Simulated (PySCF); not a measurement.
PySCF job for Cl2, SMILES ClCl (connectivity only; charge and spin as stated), charge +1, multiplicity 2, PBE0/def2-TZVPD. The structure is a stationary point at PBE0-D3(BJ)/def2-TZVPD.

```python
import numpy as np
from pyscf import gto, scf, dft, lo
from pyscf.data import radii
from pyscf.prop.polarizability import uks as pol

mol = gto.M(
    atom='''
    Cl    0.00000000    0.00000000   -0.94173290
    Cl    0.00000000    0.00000000    0.94173290
    ''',
    basis='def2-TZVPD',
    charge=1,
    spin=1,
    max_memory=1600,
    verbose=4,
)
mf = dft.UKS(mol, xc='pbe0').density_fit(auxbasis='def2-universal-jkfit')
mf.grids.level = 3
mf.conv_tol = 1e-10
mf.max_cycle = 100
mf.kernel()
fine, coarse = mf.grids, dft.Grids(mol).set(level=1).build(with_non0tab=True)
for _ in range(3):  # follow internal instabilities
    mf.grids = coarse
    mo, _, stable, _ = mf.stability(return_status=True, nroots=4)
    mf.grids = fine
    if stable:
        break
    mf.kernel(mf.make_rdm1(mo, mf.mo_occ))
mf.analyze()

dm = mf.make_rdm1()
dma, dmb = (dm[0], dm[1]) if dm.ndim == 3 else (dm / 2, dm / 2)
S, Zs, sl = mol.intor('int1e_ovlp'), mol.atom_charges(), mol.aoslice_by_atom()[:, 2:]
def atom_sum(d, blocks=sl):
    return np.array([d[p0:p1].sum() for p0, p1 in blocks])
pop = {'Mulliken': (atom_sum(np.diag(dma @ S)), atom_sum(np.diag(dmb @ S)))}
for name, c in (('lowdin', lo.orth_ao(mol, 'lowdin', pre_orth_ao=None)), ('meta_lowdin', lo.orth_ao(mol, 'meta_lowdin'))):
    c = S @ c
    pop[name] = (atom_sum(np.diag(c.T @ dma @ c)), atom_sum(np.diag(c.T @ dmb @ c)))

for name, (a, b) in pop.items():
    print(name, 'charges', (Zs - a - b).round(4), 'spin', (a - b).round(4))
PS, RS = (dma + dmb) @ S, (dma - dmb) @ S
mayer = np.array([[(PS[a:b, c:d] * PS[c:d, a:b].T + RS[a:b, c:d] * RS[c:d, a:b].T).sum() for c, d in sl] for a, b in sl])
c = S @ lo.orth_ao(mol, 'lowdin', pre_orth_ao=None)
wa, wb = c.T @ dma @ c, c.T @ dmb @ c
wiberg = np.array([[2 * (wa[a:b, e:f]**2 + wb[a:b, e:f]**2).sum() for e, f in sl] for a, b in sl])
for i in range(mol.natm):
    for j in range(i):
        if max(mayer[i, j], wiberg[i, j]) > 0.1:
            print(f'bond order {mol.atom_symbol(j)}{j + 1}-{mol.atom_symbol(i)}{i + 1}: Mayer {mayer[i, j]:.3f}, Wiberg (Lowdin) {wiberg[i, j]:.3f}')
# multipoles about the centre of nuclear charge
Zn = np.array([gto.charge(mol.atom_pure_symbol(i)) for i in range(mol.natm)])
O = Zn @ mol.atom_coords() / Zn.sum()
R = mol.atom_coords() - O
with mol.with_common_orig(O):
    r, rr = mol.intor('int1e_r'), mol.intor('int1e_rr').reshape(3, 3, mol.nao, mol.nao)
dip = (Zs @ R - np.einsum('xij,ij->x', r, dma + dmb)) * 2.541746473
q2 = np.einsum('a,ax,ay->xy', Zs, R, R) - np.einsum('xyij,ij->xy', rr, dma + dmb)
quad = (1.5 * q2 - 0.5 * np.trace(q2) * np.eye(3)) * 1.3450342
print('dipole / D', dip.round(4), 'traceless quadrupole (Buckingham) / D A', quad.round(4))
# charges fitted to the electrostatic potential on shells of 1.4 to 2.0 van der Waals radii
rv = radii.VDW[Zn]
leb = dft.LebedevGrid.MakeAngularGrid(50)[:, :3]
pts = np.vstack([p for s in (1.4, 1.6, 1.8, 2.0) for i in range(mol.natm) for p in [mol.atom_coord(i) + s * rv[i] * leb]
                 for p in [p[(np.linalg.norm(p[:, None] - mol.atom_coords(), axis=2) >= s * rv - 1e-6).all(1)]]])
A = 1 / np.linalg.norm(pts[:, None] - mol.atom_coords(), axis=2)
V = A @ Zs - np.hstack([np.einsum('gij,ij->g', mol.intor('int1e_grids', grids=p), dma + dmb) for p in np.array_split(pts, 40)])
n = mol.natm
esp = np.linalg.solve(np.block([[A.T @ A, np.ones((n, 1))], [np.ones((1, n)), np.zeros((1, 1))]]), np.r_[A.T @ V, mol.charge])[:n]
print('ESP charges', esp.round(4))
p = pol.Polarizability(mf)
p.max_cycle_cphf = 60
try:
    alpha = p.polarizability()
except RuntimeError as err:
    print('polarisability failed:', err)
```

Program output:

```
PySCF version 2.14.0

[INPUT] verbose = 4
[INPUT] num. atoms = 2
[INPUT] num. electrons = 33
[INPUT] charge = 1
[INPUT] spin (= nelec alpha-beta = 2S) = 1
[INPUT] symmetry False subgroup None
[INPUT] Mole.unit = angstrom
[INPUT] Symbol           X                Y                Z      unit          X                Y                Z       unit  Magmom
[INPUT]  1 Cl     0.000000000000   0.000000000000  -0.941732900000 AA    0.000000000000   0.000000000000  -1.779617263492 Bohr   0.0
[INPUT]  2 Cl     0.000000000000   0.000000000000   0.941732900000 AA    0.000000000000   0.000000000000   1.779617263492 Bohr   0.0

nuclear repulsion = 81.1972343516299
number of shells = 32
number of NR pGTOs = 144
number of NR cGTOs = 92
basis = def2-TZVPD
ecp = {}


[settings echo left out]
init E= -920.353892809181
  alpha nocc = 17  HOMO = -0.309839702073018  LUMO = -0.126482834643721

WARN: beta  nocc = 16  HOMO -0.309839702073034 >= LUMO -0.30983970207302


WARN: HOMO -0.309839702073018 >= LUMO -0.30983970207302

cycle= 1 E= -919.637440172206  delta_E= 0.716  |g|= 0.265  |ddm|= 0.98
  alpha nocc = 17  HOMO = -0.675622145812305  LUMO = -0.436935880681315
  beta  nocc = 16  HOMO = -0.664879624495693  LUMO = -0.579938588518193
  HOMO = -0.664879624496  LUMO = -0.579938588518  gap/eV = 2.31136
cycle= 2 E= -919.658408552622  delta_E= -0.021  |g|= 0.208  |ddm|= 0.415
  alpha nocc = 17  HOMO = -0.624455076267214  LUMO = -0.379045810329213
  beta  nocc = 16  HOMO = -0.614144465919377  LUMO = -0.524761065214424
  HOMO = -0.614144465919  LUMO = -0.524761065214  gap/eV = 2.43225
cycle= 3 E= -919.67472185261  delta_E= -0.0163  |g|= 0.0282  |ddm|= 0.167
  alpha nocc = 17  HOMO = -0.617461594963533  LUMO = -0.371194285280016
  beta  nocc = 16  HOMO = -0.607503483044574  LUMO = -0.515344664371149
  HOMO = -0.607503483045  LUMO = -0.515344664371  gap/eV = 2.50777
cycle= 4 E= -919.675034593727  delta_E= -0.000313  |g|= 0.00922  |ddm|= 0.0299
[...]
MO #54  energy= 1.06047826569874   | 1.07333722553281   occ= 0 | 0
MO #55  energy= 1.4740538410831    | 1.48993906403141   occ= 0 | 0
MO #56  energy= 1.4740856813239    | 1.49095820598381   occ= 0 | 0
MO #57  energy= 1.52148377571821   | 1.54509056740614   occ= 0 | 0
MO #58  energy= 1.53750024254256   | 1.54646549890966   occ= 0 | 0
MO #59  energy= 1.54467106138251   | 1.54736932953879   occ= 0 | 0
MO #60  energy= 1.5940387037894    | 1.60947163413533   occ= 0 | 0
MO #61  energy= 1.60534214455619   | 1.613186146105     occ= 0 | 0
MO #62  energy= 1.60809792598051   | 1.62503739263838   occ= 0 | 0
MO #63  energy= 1.60949339063972   | 1.62618059639843   occ= 0 | 0
MO #64  energy= 1.61198407553705   | 1.62664098154038   occ= 0 | 0
MO #65  energy= 1.61834669934051   | 1.62767086031905   occ= 0 | 0
MO #66  energy= 1.62005750515359   | 1.63581191227276   occ= 0 | 0
MO #67  energy= 1.62417492542908   | 1.6369632587121    occ= 0 | 0
MO #68  energy= 1.65126343242206   | 1.65544101513973   occ= 0 | 0
MO #69  energy= 1.70323023831504   | 1.73199508335696   occ= 0 | 0
MO #70  energy= 1.7032922163793    | 1.73226670647362   occ= 0 | 0
MO #71  energy= 1.76538711382061   | 1.79543268992336   occ= 0 | 0
MO #72  energy= 1.76540556015753   | 1.79570047338396   occ= 0 | 0
MO #73  energy= 1.93333144754129   | 1.96549914641847   occ= 0 | 0
MO #74  energy= 1.95925076510796   | 1.96782214926398   occ= 0 | 0
MO #75  energy= 1.96005715747593   | 1.97888130205994   occ= 0 | 0
MO #76  energy= 1.96023154805438   | 1.98008687752144   occ= 0 | 0
MO #77  energy= 1.98803230526765   | 1.99411642443884   occ= 0 | 0
MO #78  energy= 2.03071341906107   | 2.06245809897294   occ= 0 | 0
MO #79  energy= 2.05738380733881   | 2.06424514612218   occ= 0 | 0
MO #80  energy= 2.10050962673355   | 2.10895469995462   occ= 0 | 0
MO #81  energy= 2.26891242700766   | 2.27448909972244   occ= 0 | 0
MO #82  energy= 2.57433422910074   | 2.59765053331996   occ= 0 | 0
MO #83  energy= 2.59871394119665   | 2.60058684041948   occ= 0 | 0
MO #84  energy= 3.59113178836165   | 3.59801255226727   occ= 0 | 0
MO #85  energy= 10.3760924023024   | 10.3974446129267   occ= 0 | 0
MO #86  energy= 10.3980204737457   | 10.4012462367708   occ= 0 | 0
MO #87  energy= 10.5140784255234   | 10.5360407468589   occ= 0 | 0
MO #88  energy= 10.5363531688249   | 10.539772946173    occ= 0 | 0
MO #89  energy= 10.6398525897171   | 10.6432512005053   occ= 0 | 0
MO #90  energy= 10.911897642334    | 10.9166369703432   occ= 0 | 0
MO #91  energy= 24.3756635769741   | 24.3825372656438   occ= 0 | 0
MO #92  energy= 25.058208377612    | 25.065247980726    occ= 0 | 0

To work with the spin densities directly, `use mulliken_meta_spin()` only printing them here.

 ** Mulliken spin pop alpha/beta on meta-lowdin orthogonal AOs **
 ** Mulliken Spin Density (per AO)  **
spin_pop of  0 Cl 1s       -0.00000
spin_pop of  0 Cl 2s       -0.00000
spin_pop of  0 Cl 3s        0.00312
spin_pop of  0 Cl 4s        0.00015
spin_pop of  0 Cl 5s       -0.00000
spin_pop of  0 Cl 6s       -0.00000
spin_pop of  0 Cl 2px       0.00002
spin_pop of  0 Cl 2py       0.00000
spin_pop of  0 Cl 2pz      -0.00000
spin_pop of  0 Cl 3px       0.47306
spin_pop of  0 Cl 3py       0.02792
spin_pop of  0 Cl 3pz      -0.00404
spin_pop of  0 Cl 4px       0.00298
spin_pop of  0 Cl 4py       0.00053
spin_pop of  0 Cl 4pz       0.00027
spin_pop of  0 Cl 5px      -0.00011
spin_pop of  0 Cl 5py      -0.00002
spin_pop of  0 Cl 5pz       0.00001
spin_pop of  0 Cl 6px      -0.00003
spin_pop of  0 Cl 6py      -0.00001
spin_pop of  0 Cl 6pz       0.00002
spin_pop of  0 Cl 7px       0.00000
spin_pop of  0 Cl 7py       0.00000
spin_pop of  0 Cl 7pz       0.00002
spin_pop of  0 Cl 3dxy      0.00006
spin_pop of  0 Cl 3dyz     -0.00067
spin_pop of  0 Cl 3dz^2     0.00031
spin_pop of  0 Cl 3dxz     -0.00397
spin_pop of  0 Cl 3dx2-y2    0.00022
spin_pop of  0 Cl 4dxy      0.00000
spin_pop of  0 Cl 4dyz      0.00005
spin_pop of  0 Cl 4dz^2     0.00002
spin_pop of  0 Cl 4dxz      0.00039
spin_pop of  0 Cl 4dx2-y2    0.00000
spin_pop of  0 Cl 5dxy      0.00000
spin_pop of  0 Cl 5dyz      0.00002
spin_pop of  0 Cl 5dz^2    -0.00001
spin_pop of  0 Cl 5dxz      0.00017
spin_pop of  0 Cl 5dx2-y2    0.00000
spin_pop of  0 Cl 4f-3      0.00005
spin_pop of  0 Cl 4f-2      0.00000
spin_pop of  0 Cl 4f-1     -0.00011
spin_pop of  0 Cl 4f+0     -0.00015
spin_pop of  0 Cl 4f+1     -0.00036
spin_pop of  0 Cl 4f+2      0.00001
spin_pop of  0 Cl 4f+3      0.00005
spin_pop of  1 Cl 1s       -0.00000
spin_pop of  1 Cl 2s       -0.00000
spin_pop of  1 Cl 3s        0.00312
spin_pop of  1 Cl 4s        0.00015
spin_pop of  1 Cl 5s       -0.00000
spin_pop of  1 Cl 6s       -0.00000
spin_pop of  1 Cl 2px       0.00002
spin_pop of  1 Cl 2py       0.00000
spin_pop of  1 Cl 2pz      -0.00000
spin_pop of  1 Cl 3px       0.47306
spin_pop of  1 Cl 3py       0.02792
spin_pop of  1 Cl 3pz      -0.00404
spin_pop of  1 Cl 4px       0.00298
spin_pop of  1 Cl 4py       0.00053
spin_pop of  1 Cl 4pz       0.00027
spin_pop of  1 Cl 5px      -0.00011
spin_pop of  1 Cl 5py      -0.00002
spin_pop of  1 Cl 5pz       0.00001
spin_pop of  1 Cl 6px      -0.00003
spin_pop of  1 Cl 6py      -0.00001
spin_pop of  1 Cl 6pz       0.00002
spin_pop of  1 Cl 7px       0.00000
spin_pop of  1 Cl 7py       0.00000
spin_pop of  1 Cl 7pz       0.00002
spin_pop of  1 Cl 3dxy      0.00006
spin_pop of  1 Cl 3dyz     -0.00067
spin_pop of  1 Cl 3dz^2     0.00031
spin_pop of  1 Cl 3dxz     -0.00397
spin_pop of  1 Cl 3dx2-y2    0.00022
spin_pop of  1 Cl 4dxy      0.00000
spin_pop of  1 Cl 4dyz      0.00005
spin_pop of  1 Cl 4dz^2     0.00002
spin_pop of  1 Cl 4dxz      0.00039
spin_pop of  1 Cl 4dx2-y2    0.00000
spin_pop of  1 Cl 5dxy      0.00000
spin_pop of  1 Cl 5dyz      0.00002
spin_pop of  1 Cl 5dz^2    -0.00001
spin_pop of  1 Cl 5dxz      0.00017
spin_pop of  1 Cl 5dx2-y2    0.00000
spin_pop of  1 Cl 4f-3      0.00005
spin_pop of  1 Cl 4f-2      0.00000
spin_pop of  1 Cl 4f-1     -0.00011
spin_pop of  1 Cl 4f+0     -0.00015
spin_pop of  1 Cl 4f+1     -0.00036
spin_pop of  1 Cl 4f+2      0.00001
spin_pop of  1 Cl 4f+3      0.00005
 ** Mulliken Spin Density (per atom)  **
spin density of  0 Cl =      0.50000
spin density of  1 Cl =      0.50000
 ** Mulliken pop alpha/beta on meta-lowdin orthogonal AOs **
 ** Mulliken pop       alpha | beta **
pop of  0 Cl 1s        1.00000 | 1.00000
pop of  0 Cl 2s        0.99987 | 0.99987
pop of  0 Cl 3s        0.95543 | 0.95231
pop of  0 Cl 4s        0.00225 | 0.00210
pop of  0 Cl 5s        0.00023 | 0.00023
pop of  0 Cl 6s        0.00002 | 0.00003
pop of  0 Cl 2px       0.99998 | 0.99996
pop of  0 Cl 2py       0.99998 | 0.99998
pop of  0 Cl 2pz       0.99995 | 0.99995
pop of  0 Cl 3px       0.98795 | 0.51489
pop of  0 Cl 3py       0.98849 | 0.96057
pop of  0 Cl 3pz       0.52306 | 0.52710
pop of  0 Cl 4px       0.00605 | 0.00307
pop of  0 Cl 4py       0.00491 | 0.00438
pop of  0 Cl 4pz       0.00754 | 0.00727
pop of  0 Cl 5px       0.00025 | 0.00036
pop of  0 Cl 5py       0.00025 | 0.00027
pop of  0 Cl 5pz       0.00007 | 0.00005
pop of  0 Cl 6px       0.00002 | 0.00005
pop of  0 Cl 6py       0.00003 | 0.00004
pop of  0 Cl 6pz       0.00041 | 0.00039
pop of  0 Cl 7px       0.00001 | 0.00001
pop of  0 Cl 7py       0.00001 | 0.00001
pop of  0 Cl 7pz       0.00027 | 0.00025
pop of  0 Cl 3dxy      0.00007 | 0.00002
pop of  0 Cl 3dyz      0.00516 | 0.00583
pop of  0 Cl 3dz^2     0.00955 | 0.00924
pop of  0 Cl 3dxz      0.00448 | 0.00845
pop of  0 Cl 3dx2-y2    0.00028 | 0.00006
pop of  0 Cl 4dxy      0.00000 | 0.00000
pop of  0 Cl 4dyz      0.00032 | 0.00026
pop of  0 Cl 4dz^2     0.00016 | 0.00015
pop of  0 Cl 4dxz      0.00046 | 0.00007
pop of  0 Cl 4dx2-y2    0.00000 | 0.00000
pop of  0 Cl 5dxy      0.00000 | 0.00000
pop of  0 Cl 5dyz      0.00036 | 0.00034
pop of  0 Cl 5dz^2     0.00005 | 0.00006
pop of  0 Cl 5dxz      0.00043 | 0.00026
pop of  0 Cl 5dx2-y2    0.00000 | 0.00000
pop of  0 Cl 4f-3      0.00005 | 0.00000
pop of  0 Cl 4f-2      0.00000 | 0.00000
pop of  0 Cl 4f-1      0.00044 | 0.00055
pop of  0 Cl 4f+0      0.00077 | 0.00092
pop of  0 Cl 4f+1      0.00032 | 0.00067
pop of  0 Cl 4f+2      0.00001 | 0.00000
pop of  0 Cl 4f+3      0.00005 | 0.00000
pop of  1 Cl 1s        1.00000 | 1.00000
pop of  1 Cl 2s        0.99987 | 0.99987
pop of  1 Cl 3s        0.95543 | 0.95231
pop of  1 Cl 4s        0.00225 | 0.00210
pop of  1 Cl 5s        0.00023 | 0.00023
pop of  1 Cl 6s        0.00002 | 0.00003
pop of  1 Cl 2px       0.99998 | 0.99996
pop of  1 Cl 2py       0.99998 | 0.99998
pop of  1 Cl 2pz       0.99995 | 0.99995
pop of  1 Cl 3px       0.98795 | 0.51489
pop of  1 Cl 3py       0.98849 | 0.96057
pop of  1 Cl 3pz       0.52306 | 0.52710
pop of  1 Cl 4px       0.00605 | 0.00307
pop of  1 Cl 4py       0.00491 | 0.00438
pop of  1 Cl 4pz       0.00754 | 0.00727
pop of  1 Cl 5px       0.00025 | 0.00036
pop of  1 Cl 5py       0.00025 | 0.00027
pop of  1 Cl 5pz       0.00007 | 0.00005
pop of  1 Cl 6px       0.00002 | 0.00005
pop of  1 Cl 6py       0.00003 | 0.00004
pop of  1 Cl 6pz       0.00041 | 0.00039
pop of  1 Cl 7px       0.00001 | 0.00001
pop of  1 Cl 7py       0.00001 | 0.00001
pop of  1 Cl 7pz       0.00027 | 0.00025
pop of  1 Cl 3dxy      0.00007 | 0.00002
pop of  1 Cl 3dyz      0.00516 | 0.00583
pop of  1 Cl 3dz^2     0.00955 | 0.00924
pop of  1 Cl 3dxz      0.00448 | 0.00845
pop of  1 Cl 3dx2-y2    0.00028 | 0.00006
pop of  1 Cl 4dxy      0.00000 | 0.00000
pop of  1 Cl 4dyz      0.00032 | 0.00026
pop of  1 Cl 4dz^2     0.00016 | 0.00015
pop of  1 Cl 4dxz      0.00046 | 0.00007
pop of  1 Cl 4dx2-y2    0.00000 | 0.00000
pop of  1 Cl 5dxy      0.00000 | 0.00000
pop of  1 Cl 5dyz      0.00036 | 0.00034
pop of  1 Cl 5dz^2     0.00005 | 0.00006
pop of  1 Cl 5dxz      0.00043 | 0.00026
pop of  1 Cl 5dx2-y2    0.00000 | 0.00000
pop of  1 Cl 4f-3      0.00005 | 0.00000
pop of  1 Cl 4f-2      0.00000 | 0.00000
pop of  1 Cl 4f-1      0.00044 | 0.00055
pop of  1 Cl 4f+0      0.00077 | 0.00092
pop of  1 Cl 4f+1      0.00032 | 0.00067
pop of  1 Cl 4f+2      0.00001 | 0.00000
pop of  1 Cl 4f+3      0.00005 | 0.00000
In total            17.00000 | 16.00000
 [note: PySCF takes these on meta-Lowdin orbitals]
 ** Mulliken atomic charges   ( Nelec_alpha | Nelec_beta ) **
charge of  0Cl =      0.50000  (     8.50000      8.00000 )
charge of  1Cl =      0.50000  (     8.50000      8.00000 )

WARN: System has nonzero charge 1; the dipole moment is origin-dependent.
Location of origin: [0. 0. 0.]

Dipole moment(X, Y, Z, Debye): -0.00000,  0.00000, -0.00000
Mulliken charges [0.5 0.5] spin [0.5 0.5]
lowdin charges [0.5 0.5] spin [0.5 0.5]
meta_lowdin charges [0.5 0.5] spin [0.5 0.5]
bond order Cl1-Cl2: Mayer 1.482, Wiberg (Lowdin) 3.115
dipole / D [-0.  0. -0.] traceless quadrupole (Buckingham) / D A [[-2.9486  0.5885  0.    ]
 [ 0.5885 -5.2322  0.    ]
 [ 0.      0.      8.1809]]
ESP charges [0.5 0.5]
Isotropic polarizability 24.8238255779
Polarizability anisotropy 20.5628107471
```

The run converged. The ground state of Cl2+ is the orbitally degenerate ²Πg, and the single determinant puts the hole in one π* orbital, pointing in an arbitrary direction about the bond. This breaks the cylindrical symmetry of the density: the unequal xx and yy components of the quadrupole and its xy component come from that choice, while zz does not depend on it.
